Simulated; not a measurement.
Results of PBEsol (PAW) for B20 (FeSi-type) RuSi.

Run with plane-wave cutoff 520 eV, 8×8×8 k mesh, no spin polarisation, scalar-relativistic PAW data made under PBE.

Cell (measured lattice):

```
CELL_PARAMETERS angstrom
      4.70590     0.00000     0.00000
      0.00000     4.70590     0.00000
      0.00000     0.00000     4.70590
ATOMIC_POSITIONS crystal
  Si 0.16213 0.33787 0.66213
  Si 0.66213 0.16213 0.33787
  Si 0.83787 0.83787 0.83787
  Si 0.33787 0.66213 0.16213
  Ru 0.86984 0.63016 0.36984
  Ru 0.36984 0.86984 0.63016
  Ru 0.13016 0.13016 0.13016
  Ru 0.63016 0.36984 0.86984
```

Give the computed Voigt–Reuss–Hill bulk modulus, elastic constant C44, polycrystal shear modulus (Hill average), Young modulus, elastic constant C11 and elastic constant C12.


* **Voigt–Reuss–Hill bulk modulus**: 217 GPa
* **elastic constant C44**: 142 GPa
* **polycrystal shear modulus (Hill average)**: 107 GPa
* **Young modulus**: 276 GPa
* **elastic constant C11**: 312 GPa
* **elastic constant C12**: 170 GPa

Note: the cell isn't this level's own, so it is under some stress, which shifts stiffness and frequencies.

Elastic constants are with the ions relaxed.

The computed numbers hold no vibrational or temperature effects.

Computing time: very roughly 50 core-minutes.
